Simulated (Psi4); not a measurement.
**U-r2SCAN/cc-pVQZ-DK (sfX2C, sweep point 3) run of [O2]− (superoxide)**

Aim: the vertical doublet–quartet gap of [O2]− (superoxide) at U-r2SCAN/cc-pVQZ-DK (sfX2C, sweep point 3), from 2 runs. The job is set up through a Python script.

Program for the calculation: Psi4 1.11.

## 1. The structure to begin with

The species is [O2]− (2 atoms), meant as a doublet with charge -1. As SMILES, `[O][O-]`. The coordinates come from a GFN2-xTB relaxation.

Bond lengths: O1–O2 1.341 Å.

## 2. A single-point energy at U-r2SCAN/cc-pVQZ-DK (sfX2C, sweep point 3)

The input, calc.py:

```python
import psi4

psi4.set_memory(1600000000)
psi4.set_num_threads(1)
psi4.core.set_output_file('psi4.out', False)

geom = psi4.geometry("""
-1 2
O      0.000000     0.000000     0.000000
O      0.000000     0.000000     1.341480
units angstrom
symmetry c1
""")

psi4.set_options({
    'basis': 'cc-pVQZ-DK',
    'reference': 'uks',
    'puream': True,
    'scf_type': 'pk',
    'dft_radial_points': 99,
    'dft_spherical_points': 590,
    'maxiter': 150,
    'relativistic': 'x2c',
})

result = psi4.energy("R2SCAN")
print(f'R2SCAN energy: {result:.10f} Eh')
for k, v in sorted(psi4.core.scalar_variables().items()):
    print(f'{k:45s} {v:18.10f}')
```

Started as:

```sh
python calc.py
```

psi4.out:

```text
Relativistic analytic gradients are not implemented yet, re-routing to finite differences.

   => Loading Basis Set <=

    Name: CC-PVQZ-DK
    Role: ORBITAL
    Keyword: BASIS

         ---------------------------------------------------------
                                   SCF
                              UKS Reference
                        1 Threads,   1525 MiB Core
         ---------------------------------------------------------

  ==> Geometry <==

    Molecular point group: c1
    Full point group: D_inf_h

    Geometry (in Angstrom), charge = -1, multiplicity = 2:

       Center              X                  Y                   Z               Mass
    ------------   -----------------  -----------------  -----------------  -----------------
         O            0.000000000000     0.000000000000    -0.670740000000    15.994914619570
         O            0.000000000000     0.000000000000     0.670740000000    15.994914619570

  Running in c1 symmetry.

  Rotational constants: A = ************  B =      1.17132  C =      1.17132 [cm^-1]
  Rotational constants: A = ************  B =  35115.33892  C =  35115.33892 [MHz]
  Nuclear repulsion =   25.246251515400900

  Charge       = -1
  Multiplicity = 2
  Electrons    = 17
  Nalpha       = 9
  Nbeta        = 8

  ==> Algorithm <==

  SCF Algorithm Type is PK.
  DIIS enabled.
  MOM disabled.
  Fractional occupation disabled.
  Guess Type is SAD.
  Energy threshold   = 1.00e-06
  Density threshold  = 1.00e-06
  Integral threshold = 1.00e-12

  ==> Primary Basis <==

  Basis Set: CC-PVQZ-DK
    Blend: CC-PVQZ-DK
    Number of shells: 30
    Number of basis functions: 110
    Number of Cartesian functions: 140
    Spherical Harmonics?: true
    Max angular momentum: 4

  ==> DFT Potential <==

   => LibXC <=

    Version 7.1.2

   => Composite Functional: R2SCAN <=

    r2SCAN Meta-GGA XC Functional  (0.1021/acs.jpclett.0c02405)

    Deriv               =              1
    GGA                 =           TRUE
    Meta                =           TRUE

    Exchange Hybrid     =          FALSE
    MP2 Hybrid          =          FALSE

   => Exchange Functionals <=

    1.0000   XC_MGGA_X_R2SCAN

   => Correlation Functionals <=

    1.0000   XC_MGGA_C_R2SCAN

   => LibXC Density Thresholds  <==

    XC_MGGA_C_R2SCAN:  1.00E-15
    XC_MGGA_X_R2SCAN:  1.00E-11

   => Molecular Quadrature <=

    Radial Scheme          =       TREUTLER
    Pruning Scheme         =           NONE
    Nuclear Scheme         =       TREUTLER

    Blocking Scheme        =         OCTREE
    BS radius alpha        =              1
    Pruning alpha          =              1
    Radial Points          =             99
    Spherical Points       =            590
    Total Points           =         110964
    Total Blocks           =            910
    Max Points             =            255
    Max Functions          =            110
    Weights Tolerance      =       1.00E-15

   => Loading Basis Set <=

    Name: (CC-PVQZ-DK AUX)
    Role: DECON
    Keyword: BASIS_RELATIVISTIC

  ==> Integral Setup <==

  Using in-core PK algorithm.
   Calculation information:
      Number of atoms:                   2
      Number of AO shells:              30
      Number of primitives:             66
      Number of atomic orbitals:       140
      Number of basis functions:       110

      Integral cutoff                 1.00e-12
      Number of threads:                 1

  Performing in-core PK
  Using 37277130 doubles for integral storage.
  We computed 108289 shell quartets total.
  Whereas there are 108345 unique shell quartets.

  ==> DiskJK: Disk-Based J/K Matrices <==

    J tasked:                  Yes
    K tasked:                   No
    wK tasked:                  No
    Memory [MiB]:             1117
    Schwarz Cutoff:          1E-12

  Cached 3.4% of DFT collocation blocks in 0.029 [GiB].

 OEINTS: Using relativistic (X2C) overlap, kinetic, and potential integrals.
         ------------------------------------------------------------
         Spin-Free X2C Integrals at the One-Electron Level (SFX2C-1e)
         ------------------------------------------------------------

  ==> X2C Options <==

    Computational Basis: CC-PVQZ-DK
    X2C Basis: (CC-PVQZ-DK AUX)
    The X2C Hamiltonian will be computed in the X2C Basis

    Comparing only 110 out of 136 elements of H_Dirac

    The 1-norm of |H_X2C - H_Dirac| is: 45.754863108178

    WARNING: The X2C and Dirac Hamiltonians have substatially different eigenvalues!
             This is probably caused by the recontraction of the basis set.

  Minimum eigenvalue in the overlap matrix is 1.4397682633E-03.
  Reciprocal condition number of the overlap matrix is 3.3015344392E-04.
    Using symmetric orthogonalization.

  ==> Pre-Iterations <==

  SCF Guess: Superposition of Atomic Densities via on-the-fly atomic UHF (no occupation information).

   -------------------------
    Irrep   Nso     Nmo
   -------------------------
     A        110     110
   -------------------------
    Total     110     110
   -------------------------

  ==> Iterations <==

                        Total Energy        Delta E     RMS |[F,P]|

   @UKS iter SAD:  -149.87340680930060   -1.49873e+02   0.00000e+00
   @UKS iter   1:  -150.28935473734896   -4.15948e-01   5.37000e-03 DIIS/ADIIS
   @UKS iter   2:  -150.20292563041164    8.64291e-02   7.27027e-03 DIIS/ADIIS
   @UKS iter   3:  -150.42839561018260   -2.25470e-01   3.50800e-04 DIIS/ADIIS
   @UKS iter   4:  -150.42884062705394   -4.45017e-04   1.18911e-04 DIIS/ADIIS
   @UKS iter   5:  -150.42889966976674   -5.90427e-05   1.67923e-05 DIIS
   @UKS iter   6:  -150.42890168725401   -2.01749e-06   5.23024e-06 DIIS
   @UKS iter   7:  -150.42890184602317   -1.58769e-07   4.86198e-07 DIIS
  Energy and wave function converged.

  ==> Post-Iterations <==

   Electrons on quadrature grid:
      Nalpha   =    9.0000000147 ; deviation = 1.474e-08
      Nbeta    =    8.0000000102 ; deviation = 1.024e-08
      Ntotal   =   17.0000000250 ; deviation = 2.498e-08

   @Spin Contamination Metric:   5.470918150E-03
   @S^2 Expected:                7.500000000E-01
   @S^2 Observed:                7.554709181E-01
   @S   Expected:                5.000000000E-01
   @S   Observed:                5.000000000E-01

    Orbital Energies [Eh]
    ---------------------

    Alpha Occupied:

       1A    -18.683668     2A    -18.683667     3A     -0.753631
       4A     -0.425163     5A     -0.099175     6A     -0.092635
       7A     -0.050935     8A      0.091360     9A      0.137993

    Alpha Virtual:

      10A      0.381821    11A      0.621651    12A      0.669388
      13A      0.686063    14A      0.686158    15A      0.755438
      16A      0.759887    17A      0.774198    18A      1.117232
      19A      1.186715    20A      1.186856    21A      1.296185
      22A      1.318705    23A      1.496534    24A      1.496845
      25A      1.769149    26A      1.854779    27A      1.895124
      28A      1.916430    29A      2.537171    30A      2.575313
      31A      2.672741    32A      2.754038    33A      2.794515
      34A      3.182653    35A      3.183054    36A      3.310313
      37A      3.311839    38A      3.333561    39A      3.358237
      40A      3.463129    41A      3.480632    42A      3.612778
      43A      3.612873    44A      3.671457    45A      3.905736
      46A      4.022762    47A      4.023237    48A      4.059768
      49A      4.061299    50A      4.192375    51A      4.277097
      52A      4.278761    53A      4.294109    54A      4.329566
      55A      4.381340    56A      4.414837    57A      5.076931
      58A      5.192568    59A      5.222904    60A      6.791775
      61A      8.782607    62A      8.789903    63A      8.796531
      64A      8.833438    65A      8.854694    66A      9.117387
      67A      9.117540    68A      9.332386    69A      9.332389
      70A      9.389307    71A      9.389310    72A      9.619557
      73A      9.619560    74A     10.005509    75A     10.041376
      76A     10.125386    77A     10.162042    78A     10.331218
      79A     10.335530    80A     10.420620    81A     10.632718
      82A     10.985114    83A     11.025782    84A     11.088791
      85A     11.339070    86A     11.339162    87A     11.392682
      88A     11.393403    89A     11.472579    90A     11.472671
      91A     11.777076    92A     11.844344    93A     11.849808
      94A     11.862975    95A     11.901883    96A     12.079912
      97A     12.118022    98A     12.284760    99A     12.287946
     100A     12.413161   101A     12.413837   102A     12.430879
     103A     12.461700   104A     12.504185   105A     13.450746
     106A     13.657965   107A     13.696732   108A     15.579138
     109A     39.415496   110A     41.855985

    Beta Occupied:

       1A    -18.667168     2A    -18.667165     3A     -0.725520
       4A     -0.381562     5A     -0.084483     6A     -0.039390
       7A     -0.017727     8A      0.154293

    Beta Virtual:

       9A      0.190956    10A      0.402535    11A      0.637568
      12A      0.689456    13A      0.701419    14A      0.703845
      15A      0.757494    16A      0.777584    17A      0.798344
      18A      1.142232    19A      1.204663    20A      1.208506
      21A      1.314880    22A      1.319467    23A      1.525615
      24A      1.534543    25A      1.782638    26A      1.869885
      27A      1.923110    28A      1.932089    29A      2.586643
      30A      2.627318    31A      2.689003    32A      2.807112
      33A      2.851552    34A      3.206535    35A      3.208644
      36A      3.351421    37A      3.354955    38A      3.365431
      39A      3.378108    40A      3.493710    41A      3.506567
      42A      3.660417    43A      3.663518    44A      3.723074
      45A      3.942817    46A      4.079508    47A      4.087580
      48A      4.115292    49A      4.122662    50A      4.223266
      51A      4.323727    52A      4.326764    53A      4.340515
      54A      4.363461    55A      4.423898    56A      4.442614
      57A      5.101937    58A      5.234368    59A      5.260105
      60A      6.848776    61A      8.830759    62A      8.838104
      63A      8.845143    64A      8.878370    65A      8.894940
      66A      9.181094    67A      9.181390    68A      9.415857
      69A      9.417589    70A      9.473622    71A      9.475327
      72A      9.689579    73A      9.689621    74A     10.059409
      75A     10.070776    76A     10.179574    77A     10.193455
      78A     10.392515    79A     10.399739    80A     10.460317
      81A     10.675440    82A     11.040134    83A     11.078050
      84A     11.124883    85A     11.418549    86A     11.423826
      87A     11.452705    88A     11.457643    89A     11.552601
      90A     11.557818    91A     11.818783    92A     11.904679
      93A     11.912215    94A     11.914157    95A     11.947391
      96A     12.124773    97A     12.160822    98A     12.368529
      99A     12.370827   100A     12.472337   101A     12.495674
     102A     12.500545   103A     12.510848   104A     12.559825
     105A     13.483389   106A     13.709858   107A     13.754374
     108A     15.616974   109A     39.425077   110A     41.867452

    Final Occupation by Irrep:
              A
    DOCC [     8 ]
    SOCC [     1 ]
    NA   [     9 ]
    NB   [     8 ]

  @UKS Final Energy:  -150.42890184602317

   => Energetics <=

    Nuclear Repulsion Energy =             25.2462515154008997
    One-Electron Energy =                -263.1728872227622560
    Two-Electron Energy =                 104.7693454917531568
    DFT Exchange-Correlation Energy =     -17.2716116304149665
    Empirical Dispersion Energy =           0.0000000000000000
    VV10 Nonlocal Energy =                  0.0000000000000000
    Total Energy =                       -150.4289018460231659

  UHF NO Occupations:
  HONO-2 :    7  A 1.9995747
  HONO-1 :    8  A 1.9981686
  HONO-0 :    9  A 1.0000000
  LUNO+0 :   10  A 0.0018314
  LUNO+1 :   11  A 0.0004253
  LUNO+2 :   12  A 0.0002293
  LUNO+3 :   13  A 0.0001059

Computation Completed

Properties will be evaluated at   0.000000,   0.000000,   0.000000 [a0]

Properties computed using the SCF density matrix

 Multipole Moments:

 ------------------------------------------------------------------------------------
     Multipole            Electronic (a.u.)      Nuclear  (a.u.)        Total (a.u.)
 ------------------------------------------------------------------------------------

 L = 1.  Multiply by 2.5417464519 to convert [e a0] to [Debye]
 Dipole X            :         -0.0000000            0.0000000           -0.0000000
 Dipole Y            :          0.0000000            0.0000000            0.0000000
 Dipole Z            :          0.0000000            0.0000000            0.0000000
 Magnitude           :                                                    0.0000000

 ------------------------------------------------------------------------------------

	total time  =         11 seconds =       0.18 minutes
```

Standard output:

```text
R2SCAN energy: -150.4289018460 Eh
CURRENT ENERGY                                   -150.4289018460
CURRENT REFERENCE ENERGY                         -150.4289018460
DD SOLVATION ENERGY                                 0.0000000000
DFT FUNCTIONAL TOTAL ENERGY                      -150.4289018460
DFT TOTAL ENERGY                                 -150.4289018460
DFT VV10 ENERGY                                     0.0000000000
DFT XC ENERGY                                     -17.2716116304
GRID ELECTRONS ALPHA                                9.0000000147
GRID ELECTRONS BETA                                 8.0000000102
GRID ELECTRONS TOTAL                               17.0000000250
NUCLEAR REPULSION ENERGY                           25.2462515154
ONE-ELECTRON ENERGY                              -263.1728872228
PCM POLARIZATION ENERGY                             0.0000000000
PE ENERGY                                           0.0000000000
SCF ITERATION ENERGY                             -150.4289018460
SCF ITERATIONS                                      7.0000000000
SCF TOTAL ENERGY                                 -150.4289018460
TWO-ELECTRON ENERGY                               104.7693454918
XC GRID RADIAL POINTS                              99.0000000000
XC GRID SPHERICAL POINTS                          590.0000000000
XC GRID TOTAL POINTS                           110964.0000000000
```

It took 12 s on 1 thread of AMD EPYC 9R45 (Zen 5), shared host; peak memory 0.57 GiB.

(Part 1 of 2 ends here.)
